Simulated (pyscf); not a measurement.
Cl–InH–Cl (SMILES [Cl][InH][Cl]) + H₂S (SMILES S) -> HS–In(Cl)–Cl (SMILES [SH][In]([Cl])[Cl]) + H₂ (SMILES [H][H]), a four-centre exchange (singlet surface; H–In, H–S broken, In–S, H–H formed). Structures and frequencies: ωB97X-D3(BJ)/def2-SVP in PySCF. Energies in kJ/mol from the separated reactants.

Small-basis levels: PySCF, no dispersion term, spherical d functions. AM1 to PM7: differences of heats of formation from MOPAC. Cost: rough CPU time at the saddle relative to B3LYP/6-31G*+LANL2DZ, from one job on a shared machine.

```json
[
 {"level": "MP2/6-31G*+LANL2DZ", "barrier": "(withheld)", "reaction energy": "-79.8", "cost": "0.2"},
 {"level": "BP86/6-31G*+LANL2DZ", "barrier": "49.4", "reaction energy": "-71.9", "cost": "1"},
 {"level": "PBE/6-31G*+LANL2DZ", "barrier": "42.2", "reaction energy": "-73.1", "cost": "1"},
 {"level": "B3LYP/LANL2DZ", "barrier": "70.7", "reaction energy": "-72.1", "cost": "0.6"},
 {"level": "M06-2X/6-31G*+LANL2DZ", "barrier": "65.0", "reaction energy": "-78.7", "cost": "2"},
 {"level": "PM3", "barrier": "(withheld)", "reaction energy": "-142.6", "cost": "–"},
 {"level": "PM7", "barrier": "-3.9", "reaction energy": "-210.7", "cost": "–"},
 {"level": "ωB97M-D3(BJ)/def2-TZVP", "barrier": "(withheld)", "reaction energy": "-54.8", "cost": "–"}
]
```

Q: Some entries are withheld; supply them.

A: 
- MP2/6-31G*+LANL2DZ, barrier: 100.3
- PM3, barrier: -46.6
- ωB97M-D3(BJ)/def2-TZVP, barrier: 79.9

Against the last row the barrier runs from -126.5 (PM3) to +20.3 kJ/mol (MP2/6-31G*+LANL2DZ). At PM3, PM7 this geometry lies under one side, so the entry may be no barrier of that level: it is a single point on another level's saddle. ωB97M-D3(BJ)/def2-TZVP has limits of its own. On the reactant side the descent ends in an adduct with a In–S contact, 76.9 kJ/mol under the separated species and 135.1 kJ/mol under the saddle at ωB97X-D3(BJ)/def2-TZVP. What is counted as formed (In–S) is already present as a longer contact in the reactant adduct; forming that adduct is a step of its own. At ωB97X-D3(BJ) the barrier from the zero used here is 58.2 kJ/mol. This is the saddle that the search found; another between the same sides may lie lower. Indium carries the def2 core potential in the def2 basis sets and the LANL2DZ one in the LANL2DZ rows, without spin-orbit coupling.
